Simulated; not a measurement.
A nudged elastic band was laid between two geometries of H5OSSi (8 atoms, charge 1, multiplicity 1).

The calculation used an electronic-structure code, RKS B3LYP-D4/def2-SVP.

* movable images: 7
* climbing image: yes
* spring: 5.0 eV/Å²
* optimiser: quadratic models (default)
* start path: through a guess of the saddle point
* force threshold: 0.03 eV/Å
* iteration limit: 23
* end points: relaxed

First end point:

```xyz
8
Properties=species:S:1:pos:R:3
Si -0.745 0.643 -0.669
O 0.636 0.039 0.400
S 0.482 -1.297 1.543
H -1.035 -0.552 -1.483
H -0.044 1.752 -1.348
H -1.788 1.029 0.300
H 1.434 0.584 0.553
H 1.060 -2.199 0.704
```

Last end point:

```xyz
8
Properties=species:S:1:pos:R:3
Si -0.746 0.644 -0.666
O 0.728 -0.105 0.158
S 0.778 -1.763 0.762
H -0.980 -0.240 -1.823
H -0.189 1.979 -0.968
H -1.753 0.577 0.408
H 1.615 0.301 0.079
H 0.546 -1.394 2.051
```

(1) What changes between the two ends?

(2) What energy profile does the band end with?

(3) What is the geometry of the highest image?

(4) What are the harmonic wavenumbers there?

Answers

(1) No bond is made or broken. The dihedral H7–O2–S3–H8 goes from -96 to 96°. The two ends are copies of one structure, up to a mirror image or an exchange of like atoms.

(2) The run converged. The highest image is number 4 of 0 to 8, 6.4 kcal/mol above the ends, which have the same energy within 2 meV. A vibrational analysis at the climbing image gives one clearly imaginary mode, 408i cm⁻¹: a first-order saddle point. Limits of this set-up: the dipole of an ion depends on the origin.

```json
{"image": "0", "path coordinate (Å)": "0.00", "energy (kcal/mol)": "0.0", "dihedral H7–O2–S3–H8 (°)": "-96"}
{"image": "1", "path coordinate (Å)": "0.43", "energy (kcal/mol)": "0.5", "dihedral H7–O2–S3–H8 (°)": "-87"}
{"image": "2", "path coordinate (Å)": "0.87", "energy (kcal/mol)": "2.3", "dihedral H7–O2–S3–H8 (°)": "-70"}
{"image": "3", "path coordinate (Å)": "1.30", "energy (kcal/mol)": "4.8", "dihedral H7–O2–S3–H8 (°)": "-44"}
{"image": "4", "path coordinate (Å)": "1.73", "energy (kcal/mol)": "6.4", "dihedral H7–O2–S3–H8 (°)": "-6"}
{"image": "5", "path coordinate (Å)": "2.16", "energy (kcal/mol)": "4.3", "dihedral H7–O2–S3–H8 (°)": "43"}
{"image": "6", "path coordinate (Å)": "2.59", "energy (kcal/mol)": "1.6", "dihedral H7–O2–S3–H8 (°)": "73"}
{"image": "7", "path coordinate (Å)": "3.02", "energy (kcal/mol)": "0.3", "dihedral H7–O2–S3–H8 (°)": "89"}
{"image": "8", "path coordinate (Å)": "3.45", "energy (kcal/mol)": "0.0", "dihedral H7–O2–S3–H8 (°)": "96"}
```

(3) 
```xyz
8
Properties=species:S:1:pos:R:3
Si -0.791 0.725 -0.696
O 0.568 -0.161 0.179
S 0.361 -1.789 0.916
H -1.280 -0.344 -1.586
H -0.004 1.808 -1.317
H -1.714 1.130 0.381
H 1.337 0.340 0.512
H 1.524 -1.708 1.610
```

(4) 408i, 78, 137, 216, 505, 640, 655, 712, 918, 932, 942, 994, 1224, 2291, 2333, 2338, 2663, 3716 cm⁻¹.

The run took 10 min on 1 thread of Intel(R) Xeon(R) Processor @ 2.50GHz (Skylake/Cascade Lake), with other jobs on the host, peak memory 0.15 GiB.
